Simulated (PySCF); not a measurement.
**Dipole moment and polarisability of `COCP=C=O`**

Species: C3H5O2P.
Geometry (GFN2-xTB, Å), atoms numbered from 1 in this order:
```xyz
11
C3H5O2P angstrom
C     -1.498    0.698    0.002
O     -0.661   -0.093   -0.807
C      0.125   -0.985   -0.104
P      1.491   -0.145    0.962
C      2.417    0.322   -0.307
O      3.145    0.701   -1.127
H     -2.192    0.077    0.578
H     -2.053    1.350   -0.668
H     -0.904    1.304    0.698
H      0.596   -1.651   -0.827
H     -0.463   -1.576    0.614
```

Level: B3LYP/def2-SVPD (PySCF), static field, nuclei fixed, core orbitals frozen in the response. The polarisability tensor in these axes (au):

```
x   88.77  6.07 -7.50
y    6.07 61.13 -5.12
z   -7.50 -5.12 67.78
```

Problem. Give the principal values, the mean and the anisotropy Δα = √{½[(α1 − α2)² + (α2 − α3)² + (α1 − α3)²]}.

Solution. Principal values 58.22, 66.57 and 92.89 au; mean 72.56 au = 10.75 Å³ = 11.96 × 10⁻⁴⁰ C²·m²/J; Δα = 31.34 au (43 % of the mean).

Problem. What is the dipole moment, and where does it point?

Solution. (-1.99, -0.72, 1.02) D, 2.35 D in size, pointing from the negative to the positive side. Measured along this direction, the outermost atoms are O6 at the negative end and H7 at the positive end.

Problem. Give the principal axes and the span of the nuclei along them.

Solution. Largest value along (0.92, 0.23, -0.32), where the nuclei span 5.60 Å; middle along (0.39, -0.37, 0.85), 3.30 Å; least along (-0.08, 0.90, 0.42), 3.43 Å. 

Problem. Give the eigenvalues of the traceless quadrupole moment Θ = ½Σq(3rr − r²1), origin at the centre of nuclear charge.

Solution. -4.38, -0.07, 4.45 D·Å. The values depend on the origin, since the dipole doesn't vanish. The electronic extent ⟨r²⟩ about the same centre is 791 bohr², a root-mean-square distance of 2.03 Å for the 54 electrons.

Problem. Molar refractivity from α?

Solution. Lorentz–Lorenz: R = (4π/3)N_A α = 2.5225 cm³/(mol·Å³) × 10.75 Å³ = 27.1 cm³/mol, in the limit of long wavelengths.

Problem. Find the Langevin capture rate constant for O2+ (31.990 u) meeting this molecule (104.003 u), k = 2.342 × 10⁻⁹ cm³/s × √(α in Å³ / reduced mass in u).

Solution. The reduced mass is 24.46 u, so k = 1.55 × 10⁻⁹ cm³/s. The formula leaves out the permanent dipole, which adds to the capture rate.

Problem. In a dilute gas of rigid molecules at 250 K, how does the orientational term μ²/3kT compare with the electronic polarisability?

Solution. In Gaussian units μ²/3kT = 53.27 Å³ against 10.75 Å³, a ratio of 4.95; the Debye molar polarisation (4π/3)N_A(α + μ²/3kT) is 161.5 cm³/mol, leaving out the vibrational part.

The structure is a single GFN2-xTB conformer in the gas phase; no vibrational or solvent corrections.

Run time: the TDDFT B3LYP/def2-SVPD run behind this (11 atoms in its input) took 16 s of wall time on one thread (processor not recorded).
